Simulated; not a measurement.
Start from `C1CC1` and change one atom or group to get `FCC1CC1`.

PBE0-D4/def2-TZVP geometries, multiplicity 1. Each molecule was computed in one conformer, which needn't be the lowest.

| property | `C1CC1` |
| --- | --- |
| LUMO energy (PBE/def2-TZVPP) / eV | 0.88 |
| size of the dipole moment (PBE/def2-TZVPP) / D | 0.00 |
| ideal-gas entropy at 298 K and 1 bar (rigid rotor, harmonic PBE0-D4/def2-TZVP) / J/(mol·K) | 237 |
| HOMO–LUMO gap (PBE0/def2-TZVPP) / eV | 10.10 |
| HOMO energy (B3LYP/def2-TZVPP) / eV | -8.15 |
| HOMO energy (PBE0/def2-TZVPP) / eV | -8.39 |

Task: What does the change do to each property? (Estimate.)

Result: the program gave:
```json
{"property": "LUMO energy (PBE/def2-TZVPP) / eV", "`FCC1CC1`": "0.70", "shift": "-0.18"}
{"property": "size of the dipole moment (PBE/def2-TZVPP) / D", "`FCC1CC1`": "1.80", "shift": "1.80"}
{"property": "ideal-gas entropy at 298 K and 1 bar (rigid rotor, harmonic PBE0-D4/def2-TZVP) / J/(mol·K)", "`FCC1CC1`": "303", "shift": "66"}
{"property": "HOMO–LUMO gap (PBE0/def2-TZVPP) / eV", "`FCC1CC1`": "9.99", "shift": "-0.11"}
{"property": "HOMO energy (B3LYP/def2-TZVPP) / eV", "`FCC1CC1`": "-8.25", "shift": "-0.10"}
{"property": "HOMO energy (PBE0/def2-TZVPP) / eV", "`FCC1CC1`": "-8.46", "shift": "-0.07"}
```

With PBE0 the HOMO falls by 0.07 eV and the LUMO falls by 0.18 eV, so the gap narrows by about 0.11 eV. PBE moves the HOMO by -0.04 eV and ωB97M-V by -0.05 eV. The zero-point energy changes by 56.4 kJ/mol with +9 modes.

B3LYP here is the variant with VWN-RPA as its local correlation; programs differ in this.

Positive LUMOs are unbound, so they and the gaps depend on the basis.

Wall-clock times of runs on species here (9 to 12 atoms): PBE0-D4/def2-TZVPP single point (2 runs), 2.3 to 2.6 s each; B97M-V/def2-TZVPP single point (2 runs), 8 to 8.5 s each; wB97M-V/def2-TZVPP single point (2 runs), 9 to 9.5 s each; PBE0-D4/def2-TZVP relaxation (2 runs), 9.5 to 20 s each; PBE0-D4/def2-TZVP vibrational analysis (2 runs), 75 s to 2.2 min each. They ran on 2 to 4 threads of Arm Neoverse V1 (where recorded). Some hosts were shared, so the times are rough. The program was a development build.
